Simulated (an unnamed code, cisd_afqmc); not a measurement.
Species: N$_{2}$H$_{4}$, charge 0, singlet. N2H4 (SMILES NN).
B3LYP-D3(BJ)/def2-TZVP minimum from the unnamed code:
```xyz
6

N     -0.0129     0.7139    -0.0827
N      0.0114    -0.7158    -0.0646
H      0.2269     1.1174     0.8176
H     -0.9512     1.0064    -0.3221
H     -0.2103    -1.0959     0.8505
H      0.9449    -1.0146    -0.3149
```

Atomisation energy term by term, kcal/mol (programs: unnamed code, cisd_afqmc). UHF or UKS for unpaired electrons; spin-orbit terms are left out. Correlated methods leave the cores frozen. Rows without X2C or -DK are non-relativistic. The Monte Carlo rows (phaseless AFQMC, CISD trial, step 0.005/hartree) carry one-sigma bars that omit the constraint's bias. Outlying blocks are dropped, and bars are widened where a walk drifts. Over all cases where full CI ran beside it in this data, AFQMC minus full CI had a median of +0.1 mEh and passed +0.4 mEh in a tenth of the cases. CBS(X,Y): correlation extrapolated as X^-3, Hartree-Fock from the larger set (Q,5: extrapolated as (X+1)exp(-9√X)). A bracket is a step between two methods taken in the basis named. '+ core + X2C': CCSD(T) terms for core correlation (cc-pwCVTZ) and scalar relativity (cc-pVTZ-DK). For partners of very few electrons the exact lower level stands in for a higher one.

```
term                                                basis  kcal/mol
-----------------------  --------------------------------  --------
Hartree-Fock                         CBS(cc-pVQZ,cc-pV5Z)    268.22
CCSD correlation                     CBS(cc-pVQZ,cc-pV5Z)    160.60
(T)                                  CBS(cc-pVQZ,cc-pV5Z)      8.52
CCSDT(Q) - CCSD(T)                                cc-pVTZ      0.14
core correlation                                cc-pwCVTZ      1.30
scalar relativity                         X2C, cc-pVTZ-DK     -0.53
minus zero-point energy  B3LYP-D3(BJ)/def2-TZVP, harmonic    -33.35
sum: D0                                                       404.9
```

The step beyond CCSD(T) by other levels: AFQMC/CISD in cc-pVDZ 0.48 ± 0.21; CCSDT(Q) in cc-pVDZ 0.55 kcal/mol.
